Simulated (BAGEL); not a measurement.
**C2H4F2S (SMILES FC(F)CS) at HF/3-21G (density fitting with qzvpp-jkfit)**

Aim: the vertical singlet–triplet gap of C2H4F2S at HF/3-21G (density fitting with qzvpp-jkfit), from 2 runs. 

The results are computed with BAGEL 1.2.2.

29 further runs of the same task are left out: 2 that didn't finish, 27 set aside as unsound or not needed.

## (1) The molecule

C2H4F2S: 9 atoms, total charge 0, spin state singlet. SMILES: `FC(F)CS`. The shape is that of a GFN2-xTB optimisation. This is one conformer, not always the lowest.

Bond lengths: F1–C2 1.355 Å, C2–F3 1.355 Å, C2–C4 1.518 Å, C4–S5 1.821 Å, C2–H6 1.100 Å, C4–H7 1.089 Å, C4–H8 1.090 Å, S5–H9 1.331 Å. Some angles: F1–C2–F3 106.1°, F1–C2–C4 110.7°, F3–C2–C4 110.3°, C2–C4–S5 111.1°, F1–C2–H6 107.9°, F3–C2–H6 108.2°, C4–C2–H6 113.3°, C2–C4–H7 109.3°, C2–C4–H8 110.2°, S5–C4–H7 106.5°.

## (2) The energy at HF/3-21G (density fitting with qzvpp-jkfit)

The input, input.json:

```json
{ "bagel": [

{
  "title": "molecule",
  "basis": "3-21g",
  "df_basis": "qzvpp-jkfit",
  "angstrom": true,
  "geometry": [
    { "atom": "F", "xyz": [    0.424230,   -0.379680,    1.610590 ] },
    { "atom": "C", "xyz": [    0.820440,   -0.248610,    0.321280 ] },
    { "atom": "F", "xyz": [    1.556360,   -1.350740,    0.039950 ] },
    { "atom": "C", "xyz": [   -0.380080,   -0.167190,   -0.604080 ] },
    { "atom": "S", "xyz": [   -1.224760,    1.437670,   -0.441220 ] },
    { "atom": "H", "xyz": [    1.479670,    0.630100,    0.257760 ] },
    { "atom": "H", "xyz": [   -0.042570,   -0.236570,   -1.636920 ] },
    { "atom": "H", "xyz": [   -1.077510,   -0.976460,   -0.386960 ] },
    { "atom": "H", "xyz": [   -1.555780,    1.291470,    0.839600 ] }
  ]
},
{ "title": "hf" },
{ "title": "print", "file": "orbitals.molden", "orbitals": true }

]}
```

Started as:

```sh
$ BAGEL_NUM_THREADS=1 BAGEL input.json > input.out
```

Output:

```text
* using 1 threads per process

  ===============================================================
  ===============================================================

  *** Geometry ***

  { "atom" : "F", "xyz" : [      0.801679,     -0.717491,      3.043574 ] },
  { "atom" : "C", "xyz" : [      1.550407,     -0.469805,      0.607131 ] },
  { "atom" : "F", "xyz" : [      2.941094,     -2.552529,      0.075495 ] },
  { "atom" : "C", "xyz" : [     -0.718247,     -0.315943,     -1.141546 ] },
  { "atom" : "S", "xyz" : [     -2.314461,      2.716803,     -0.833785 ] },
  { "atom" : "H", "xyz" : [      2.796171,      1.190716,      0.487096 ] },
  { "atom" : "H", "xyz" : [     -0.080446,     -0.447053,     -3.093330 ] },
  { "atom" : "H", "xyz" : [     -2.036199,     -1.845242,     -0.731248 ] },
  { "atom" : "H", "xyz" : [     -2.939998,      2.440525,      1.586614 ] },

  Number of auxiliary basis functions:      504

  Since a DF basis is specified, we compute 2- and 3-index integrals:
    o Being stored without compression. Storage requirement is 0.013 GB

  Number of basis functions:       57
  Number of electrons      :       50

    * METHOD: MOLECULE                             0.21

  *** RHF ***

  === Nuclear Repulsion ===
   235.7734427577

      * DIIS with orbital gradients will be used.

  === RHF iteration (3-21g) ===
      0       -670.84796472          0.02273896           0.06
      1       -670.95511812          0.01274831           0.05
      2       -670.98846084          0.00144130           0.05
      3       -670.98947208          0.00028278           0.05
      4       -670.98951662          0.00010900           0.05
      5       -670.98952283          0.00002251           0.05
      6       -670.98952316          0.00000523           0.05
      7       -670.98952318          0.00000156           0.05
      8       -670.98952318          0.00000038           0.05
      9       -670.98952318          0.00000016           0.05
     10       -670.98952318          0.00000007           0.05
     11       -670.98952318          0.00000002           0.05
     12       -670.98952318          0.00000001           0.05
    * SCF iteration converged.

    * Permanent dipole moment:
           (    0.126783,    -0.100700,     0.226097) a.u.

    * METHOD: HF                                   0.80

    * METHOD: PRINT                                0.01

  ===============================================================
```

Run time: 1.1 s. Hardware: 1 thread of Arm Neoverse V1, shared host; peak memory 0.093 GiB.

## (3) The triplet, same level

The input, calc.json:

```json
{ "bagel": [

{
  "title": "molecule",
  "basis": "3-21g",
  "df_basis": "qzvpp-jkfit",
  "angstrom": "true",
  "geometry": [
    { "atom": "F", "xyz": [       0.424230,      -0.379680,       1.610590 ] },
    { "atom": "C", "xyz": [       0.820440,      -0.248610,       0.321280 ] },
    { "atom": "F", "xyz": [       1.556360,      -1.350740,       0.039950 ] },
    { "atom": "C", "xyz": [      -0.380080,      -0.167190,      -0.604080 ] },
    { "atom": "S", "xyz": [      -1.224760,       1.437670,      -0.441220 ] },
    { "atom": "H", "xyz": [       1.479670,       0.630100,       0.257760 ] },
    { "atom": "H", "xyz": [      -0.042570,      -0.236570,      -1.636920 ] },
    { "atom": "H", "xyz": [      -1.077510,      -0.976460,      -0.386960 ] },
    { "atom": "H", "xyz": [      -1.555780,       1.291470,       0.839600 ] }
  ]
},

{ "title": "uhf", "nopen": 2 },

{ "title": "print", "file": "orbitals.molden", "orbitals": "true" }

]}
```

Started as:

```sh
$ BAGEL_NUM_THREADS=1 BAGEL calc.json > calc.out
```

Output:

```text
* using 1 threads per process

  ===============================================================
  ===============================================================

  *** Geometry ***

  { "atom" : "F", "xyz" : [      0.801679,     -0.717491,      3.043574 ] },
  { "atom" : "C", "xyz" : [      1.550407,     -0.469805,      0.607131 ] },
  { "atom" : "F", "xyz" : [      2.941094,     -2.552529,      0.075495 ] },
  { "atom" : "C", "xyz" : [     -0.718247,     -0.315943,     -1.141546 ] },
  { "atom" : "S", "xyz" : [     -2.314461,      2.716803,     -0.833785 ] },
  { "atom" : "H", "xyz" : [      2.796171,      1.190716,      0.487096 ] },
  { "atom" : "H", "xyz" : [     -0.080446,     -0.447053,     -3.093330 ] },
  { "atom" : "H", "xyz" : [     -2.036199,     -1.845242,     -0.731248 ] },
  { "atom" : "H", "xyz" : [     -2.939998,      2.440525,      1.586614 ] },

  Number of auxiliary basis functions:      504

  Since a DF basis is specified, we compute 2- and 3-index integrals:
    o Being stored without compression. Storage requirement is 0.013 GB

  Number of basis functions:       57
  Number of electrons      :       50

    * METHOD: MOLECULE                             0.21

  *** Open-shell HF ***

  === Nuclear Repulsion ===
   235.7734427577

      * DIIS with orbital gradients will be used.

  === UHF iteration (3-21g) ===
      0       -670.59569700          0.04616655           0.11
      1       -670.72430340          0.02560655           0.11
      2       -670.75409355          0.01414148           0.11
      3       -670.76544285          0.00150950           0.11
      4       -670.76665689          0.00047390           0.11
      5       -670.76678892          0.00017205           0.11
      6       -670.76684333          0.00004373           0.11
      7       -670.76685240          0.00002100           0.11
      8       -670.76685577          0.00000840           0.11
      9       -670.76685642          0.00000461           0.11
     10       -670.76685657          0.00000321           0.11
     11       -670.76685661          0.00000255           0.11
     12       -670.76685665          0.00000208           0.11
     13       -670.76685668          0.00000106           0.11
     14       -670.76685670          0.00000072           0.11
     15       -670.76685670          0.00000030           0.11
     16       -670.76685670          0.00000016           0.11
     17       -670.76685670          0.00000010           0.11
     18       -670.76685670          0.00000006           0.11
     19       -670.76685670          0.00000003           0.11
     20       -670.76685670          0.00000002           0.11
     21       -670.76685670          0.00000001           0.11
     22       -670.76685670          0.00000001           0.11
    * SCF iteration converged.

    * S^2 (UHF) is 2.0143

    * Permanent dipole moment:
           (    0.414355,    -0.564586,     0.177713) a.u.

    * METHOD: UHF                                  2.68

    * METHOD: PRINT                                0.01

  ===============================================================
```

Wall time 3.3 s (1 thread of Arm Neoverse V1, shared host); peak memory 0.092 GiB.

## (4) Results

At HF/3-21G (density fitting with qzvpp-jkfit):

```
                                        quantity          value
                           singlet: total energy  -670.98952 Eh
                          singlet: dipole moment         0.71 D
                            singlet: HOMO energy      -10.54 eV
                            singlet: LUMO energy        4.82 eV
                          singlet: HOMO–LUMO gap       15.36 eV
                           triplet: total energy  -670.76686 Eh
                          triplet: dipole moment         1.84 D
                                   triplet: ⟨S²⟩          2.014
vertical energy of the triplet above the singlet       6.059 eV
```

In words: At this shape the triplet lies 6.06 eV (140 kcal/mol) above the singlet.
